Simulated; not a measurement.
Reaction: C3H3 (SMILES [C]#CC, doublet) → C3H3 (SMILES [CH]1C=C1, doublet)
Each species at its own B3LYP-D3(BJ)/def2-TZVP minimum. The carbon chain of [C]#CC is bent there, not linear, and all levels use this geometry.

Property: isomerisation energy (electronic), in kcal/mol. Radicals and triplets start from unrestricted determinants; spin-orbit coupling is neglected. CBS(X,Y): correlation extrapolated as X^-3, Hartree-Fock from the larger set. A bracket is a step between two methods taken in the basis named. Functionals run without relativity, which enters their misses. Double hybrids freeze cores in their MP2 part. 'core' is core correlation in cc-pwCVTZ, 'X2C' scalar relativity in cc-pVTZ-DK, both at CCSD(T). The UHF reference of C3H3 ([C]#CC, doublet) is spin-contaminated (<S^2> up to 0.09 over the pure value in the sets run). The determinant of C3H3 ([C]#CC, doublet) is a saddle point of the SCF energy; a lower one exists, which strains HF and MP2.

CCSD(T)/CBS(cc-pVTZ,cc-pVQZ) + [CCSDT(Q) - CCSD(T)]/cc-pVDZ + core + X2C gives -9.4 kcal/mol.

**Question.** What does PBE/def2-TZVPD give here, and how do the other levels compare?

**Answer.** PBE gives -14.2 kcal/mol, 4.8 kcal/mol below it. Differences of the others: r2SCAN/def2-TZVPD -3.9; B3LYP/def2-TZVPD -1.6; PBE0/def2-TZVPD -7.1; wB97M-V/def2-TZVPD -3.9; B2PLYP/def2-TZVPD -3.8; CCSD(T)/CBS(cc-pVTZ,cc-pVQZ) + core + X2C -0.6 kcal/mol.
